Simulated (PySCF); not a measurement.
NMR data simulated for an unnamed compound:

1H NMR (300 MHz, computed): δ 7.72 (m, 2H), 7.58 (m, 2H), 7.57 (m, 1H), 5.97 (m, 2H).

13C{1H} NMR (computed): δ 144.5 (C), 134.1 (CH), 132.4 (CH), 127.9 (CH), 86.8 (CH2).

PySCF calculation with GIAO PBE0/pcSseg-1 shieldings and coordinates at the GFN2-xTB level; no relativistic terms, one computed conformer, gas phase, fast rotation and ring inversion assumed for equivalent nuclei.

Scale: 1H (σ = 31.72 ppm), 13C (σ = 186.93 ppm) vs TMS (reference shieldings calculated alike).

Q: Which of these does the molecule contain: a CF3 group, a benzene ring, an amide, a Si–H bond?

A: 
- A CF3 group: no.
- A benzene ring: yes.
- An amide: no.
- A Si–H bond: no.

The data belong to benzyl fluoride (C1=CC=C(CF)C=C1, C7H7F); they needn't prove each group on their own.

Carbon signals by region: 4 in the sp2 and nitrile region (100–160 ppm), 1 at 50–100 ppm.

Splittings by 19F in the carbon and heteronuclear signals aren't shown, as no couplings were computed. Shifts are as computed. Against solution values, carbons near 30 ppm lie about +3 ppm off and those near 130 ppm about +5 ppm. Of 1211 compounds with measured shifts, 218 miss one by over three times the rms of a fit or turn the order of signals round; such compounds aren't used in these exercises. Multiplicities follow the n + 1 count of equivalent neighbours, as no J values were calculated; m marks all less simple cases, F and P coupling included.

Timing: the PBE0/pcSseg-1 NMR shielding run behind this (15 atoms in its input) needed 39 s of wall time on one thread (processor not recorded).
